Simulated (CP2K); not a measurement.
# Si2H6O (disilanol) at PM3

What is the vertical electron affinity of Si2H6O (disilanol) at PM3? 

The results are computed with CP2K 2026.2.

6 further runs of the same task are left out: 1 that didn't finish, 5 set aside as unsound or not needed.

**1. The molecule**

The species is Si2H6O (9 atoms), meant as a singlet with charge 0. As SMILES, `O[SiH2][SiH3]`. The shape is that of a PBE0-D4/def2-TZVP optimisation. This is one conformer, not always the lowest.

Bond lengths: O1–Si2 1.654 Å, Si2–Si3 2.347 Å, O1–H4 0.958 Å, Si2–H5 1.493 Å, Si2–H6 1.484 Å, Si3–H7 1.489 Å, Si3–H8 1.491 Å, Si3–H9 1.488 Å. Some angles: O1–Si2–Si3 112.4°, O1–Si2–H5 111.3°, O1–Si2–H6 105.5°, Si3–Si2–H5 108.5°, Si3–Si2–H6 110.6°, Si2–O1–H4 117.6°, Si2–Si3–H7 110.0°, Si2–Si3–H8 110.1°, Si2–Si3–H9 111.4°, H5–Si2–H6 108.5°.

**2. The energy at PM3**

The input, calc.inp:

```
&GLOBAL
   PROJECT_NAME calc
   RUN_TYPE ENERGY
   PRINT_LEVEL MEDIUM
&END GLOBAL

&FORCE_EVAL
   METHOD QUICKSTEP
   &DFT
      &QS
         METHOD PM3
         EPS_DEFAULT 1.0E-10
         &SE
            &COULOMB
               CUTOFF [angstrom] 50
               RC_RANGE [angstrom] 0
            &END COULOMB
            &EXCHANGE
               CUTOFF [angstrom] 50
               RC_RANGE [angstrom] 0
            &END EXCHANGE
         &END SE
      &END QS
      # no periodic images
      &POISSON
         PERIODIC NONE
         POISSON_SOLVER ANALYTIC
      &END POISSON
      # SCF settings
      &SCF
         SCF_GUESS ATOMIC
         EPS_SCF 1.0E-06
         MAX_SCF 80
         ADDED_MOS 4
         &DIAGONALIZATION
            ALGORITHM STANDARD
         &END DIAGONALIZATION
         &MIXING
            METHOD DIRECT_P_MIXING
            ALPHA 0.4
         &END MIXING
      &END SCF
      # extra output
      &PRINT
         &MOMENTS
            PERIODIC F
            REFERENCE COM
            MAX_MOMENT 1
         &END MOMENTS
         &MO ON
            ENERGIES T
            OCCUPATION_NUMBERS T
            NDIGITS 6
            &EACH
               QS_SCF 0
            &END EACH
            ADD_LAST NUMERIC
         &END MO
         &HIRSHFELD OFF
         &END HIRSHFELD
      &END PRINT
   &END DFT
   # structure
   &SUBSYS
      &CELL
         ABC 14 14.4 13.7
         PERIODIC NONE
      &END CELL
      &COORD
         O     -1.609000     1.039900    -0.762000
         Si     0.004800     0.933100    -0.415900
         Si     0.544200    -1.038400     0.738600
         H     -1.996600     0.341400    -1.290800
         H      0.830600     0.994500    -1.657800
         H      0.311400     2.125200     0.413000
         H      2.012900    -1.104800     0.974500
         H      0.146200    -2.228200    -0.066200
         H     -0.156000    -1.109100     2.049500
      &END COORD
      &TOPOLOGY
         &CENTER_COORDINATES
         &END CENTER_COORDINATES
      &END TOPOLOGY
   &END SUBSYS
&END FORCE_EVAL
```

Command:

```
$ OMP_NUM_THREADS=1 cp2k.psmp calc.inp > calc.out
```

Standard output:

```text
CP2K| version string:                                       CP2K version 2026.2
[...]
 GLOBAL| Method name                                                        CP2K
[...]
 GLOBAL| Run type                                                         ENERGY
[...]
                             - Atoms:                                          9
[...]
                             - Spherical basis functions:                     18
[...]
 Number of electrons:                                                         20
[...]
     1 P_Mix/Diag. 0.40E+00    0.0     0.83847465       -15.6189826705 -1.56E+01
[...]
    17 DIIS/Diag.  0.20E-06    0.0     0.00000048       -19.5261273327 -4.39E-12
  *** SCF run converged in    17 steps ***
  Core-core repulsion energy [eV]:                            793.71976226999993
  Core Hamiltonian energy [eV]:                              -811.72449794454667
  Two-electron integral energy [eV]:                        -1026.65642081260717
  Electronic energy [eV]:                                   -1325.05270835085025
  Total energy [eV]:                                         -531.33294608085021
  Atomic reference energy [eV]:                               528.89789103241878
  Heat of formation [kcal/mol]:                               -56.15370786670888
[...]
 SE_DIPOLE| Moment [Debye]         -0.39987709       0.75376426       0.66097146
 SE_DIPOLE| Derivative [a.u.]       0.00000000       0.00000000       0.00000000
 ENERGY| Total FORCE_EVAL ( QS ) energy [hartree]            -19.526127332654241
[...]
```

Wall time 1.1 s (1 thread of Intel Xeon at 2.70GHz, shared host); peak memory 0.18 GiB.

**3. The doublet anion**

The input, gas.inp:

```
&FORCE_EVAL
    METHOD QUICKSTEP
    &DFT
        CHARGE -1
        MULTIPLICITY 2
        SPIN_POLARIZED T
        &QS
            METHOD PM3
            EPS_DEFAULT 1.0E-10
            &SE
                &COULOMB
                    CUTOFF [angstrom] 50
                    RC_RANGE [angstrom] 0
                &END COULOMB
                &EXCHANGE
                    CUTOFF [angstrom] 50
                    RC_RANGE [angstrom] 0
                &END EXCHANGE
            &END SE
        &END QS
        &POISSON
            PERIODIC NONE
            POISSON_SOLVER ANALYTIC
        &END POISSON
        &SCF
            SCF_GUESS ATOMIC
            EPS_SCF 1.0E-06
            MAX_SCF 80
            ADDED_MOS 4
            &DIAGONALIZATION
                ALGORITHM STANDARD
            &END DIAGONALIZATION
            &MIXING
                METHOD DIRECT_P_MIXING
                ALPHA 0.4
            &END MIXING
        &END SCF
        &PRINT
            &MOMENTS
                PERIODIC F
                REFERENCE COM
                MAX_MOMENT 1
            &END MOMENTS
            &MO ON
                ENERGIES T
                OCCUPATION_NUMBERS T
                NDIGITS 6
                &EACH
                    QS_SCF 0
                &END EACH
                ADD_LAST NUMERIC
            &END MO
            &HIRSHFELD OFF
            &END HIRSHFELD
        &END PRINT
    &END DFT
    &SUBSYS
        &CELL
            ABC [angstrom] 14 14.4 13.7
            PERIODIC NONE
        &END CELL
        &COORD
            O     -1.609000     1.039900    -0.762000
            Si     0.004800     0.933100    -0.415900
            Si     0.544200    -1.038400     0.738600
            H     -1.996600     0.341400    -1.290800
            H      0.830600     0.994500    -1.657800
            H      0.311400     2.125200     0.413000
            H      2.012900    -1.104800     0.974500
            H      0.146200    -2.228200    -0.066200
            H     -0.156000    -1.109100     2.049500
        &END COORD
        &TOPOLOGY
            &CENTER_COORDINATES
            &END CENTER_COORDINATES
        &END TOPOLOGY
    &END SUBSYS
&END FORCE_EVAL

&GLOBAL
    PROJECT_NAME gas
    RUN_TYPE ENERGY
    PRINT_LEVEL MEDIUM
&END GLOBAL
```

Command:

```
$ OMP_NUM_THREADS=1 cp2k.psmp gas.inp > gas.out
```

Standard output:

```text
CP2K| version string:                                       CP2K version 2026.2
[...]
 GLOBAL| Method name                                                        CP2K
[...]
 GLOBAL| Run type                                                         ENERGY
[...]
                             - Atoms:                                          9
[...]
                             - Spherical basis functions:                     18
[...]
 Number of electrons:                                                         11
[...]
     1 P_Mix/Diag. 0.40E+00    0.0     0.43155850       -15.8298068470 -1.58E+01
[...]
    25 DIIS/Diag.  0.15E-06    0.0     0.00000051       -19.5710908559  1.69E-12
  *** SCF run converged in    25 steps ***
  Core-core repulsion energy [eV]:                            793.71976226999993
  Core Hamiltonian energy [eV]:                              -834.07964991640642
  Two-electron integral energy [eV]:                         -984.39315625186475
  Electronic energy [eV]:                                   -1326.27622804233897
  Total energy [eV]:                                         -532.55646577233881
  Atomic reference energy [eV]:                               528.89789103241878
  Heat of formation [kcal/mol]:                               -84.36874447102413
[...]
 SE_DIPOLE| Moment [Debye]          1.21797806      -0.03282896       1.31243608
 SE_DIPOLE| Derivative [a.u.]       0.00000000       0.00000000       0.00000000
 ENERGY| Total FORCE_EVAL ( QS ) energy [hartree]            -19.571090855933260
[...]
```

Wall time 1.1 s (1 thread of Intel Xeon at 2.70GHz, shared host); peak memory 0.19 GiB.

**4. Outcome**

At PM3:

| quantity | value |
| --- | --- |
| singlet Si2H6O: total energy | -19.52613 Eh |
| singlet Si2H6O: dipole moment | 1.08 D |
| singlet Si2H6O: HOMO energy | -9.17 eV |
| singlet Si2H6O: LUMO energy | -1.16 eV |
| singlet Si2H6O: HOMO–LUMO gap | 8.01 eV |
| singlet Si2H6O: heat of formation | -56.2 kcal/mol |
| doublet anion: total energy | -19.57109 Eh |
| doublet anion: HOMO energy (highest over α and β) | -1.29 eV |
| doublet anion: LUMO energy (lowest over α and β) | 4.64 eV |
| doublet anion: heat of formation | -84.4 kcal/mol |
| vertical electron affinity (to the doublet anion) | 1.224 eV |

**Reading.** At fixed nuclei the extra electron is bound by 1.22 eV (28 kcal/mol). A minimal valence basis can't be trusted even for the sign of an electron affinity.
